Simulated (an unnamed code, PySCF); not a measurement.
This unnamed-code input computes a BLYP/def2-TZVPD energy:

Unnamed-code input:
```yaml
crystal:
  periodic: [false, false, false]
  atoms:
    - {symbol: C, position_ang: [-0.01841796, -0.01463781, -0.58537806]}
    - {symbol: O, position_ang: [0.13896265, 0.04111335, 0.57449014]}
    - {symbol: H, position_ang: [-1.00119339, -0.24107996, -1.08365280]}
basis:
  gaussian:
    orbitals: def2-TZVPD
hamiltonian:
  xc: {name: BLYP}
magnetization: {spin_polarized: true, initial_magnetization: 1}
output: {forces: true}
```

Question: Write an input for the same energy in PySCF and say what it gives.

Answer: 
```python
from pyscf import gto, scf, dft

mol = gto.M(
    atom='''
    C    -0.01841796   -0.01463781   -0.58537806
    O     0.13896265    0.04111335    0.57449014
    H    -1.00119339   -0.24107996   -1.08365280
    ''',
    basis='def2-tzvpd',
    charge=0,
    spin=1,
    verbose=4,
)

mf = dft.UKS(mol, xc='blyp').density_fit(auxbasis='def2-universal-jkfit')
mf.grids.level = 3
mf.conv_tol = 1e-9
mf.max_cycle = 100
mf.max_memory = 1500
mf.kernel()
if not mf.converged:
    mf = mf.newton()
    mf.kernel(mf.make_rdm1())
for _ in range(2):
    mo, _, stable, _ = mf.stability(return_status=True)
    if stable:
        break
    mf.kernel(mf.make_rdm1(mo, mf.mo_occ))
mf.analyze()
```
It gives -113.88710 Eh, and the unnamed code -113.88707 Eh, a difference of 0.03 mEh, from the treatment of integrals and grids.

It need not be the lowest isomer of its formula.
